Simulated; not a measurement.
## Energy of Se (space group No. 191) less that of trigonal Se, by level of theory

Se (space group No. 191) is a hypothetical crystal here: selenium put on the three-atom hexagonal omega structure (P6/mmm). No measured value is used here.

Q: Put these levels in order of the energy of Se (space group No. 191) less that of trigonal Se that they give for Se, smallest first: PBE, PBE-D3(BJ), PBEsol.

A: PBEsol (477 meV/atom), PBE-D3(BJ) (494 meV/atom), PBE (595 meV/atom)

Each level is taken at its own relaxed cell. The program's density-functional and Hartree–Fock values are scalar-relativistic unless marked +SOC, with PAW data made under PBE.
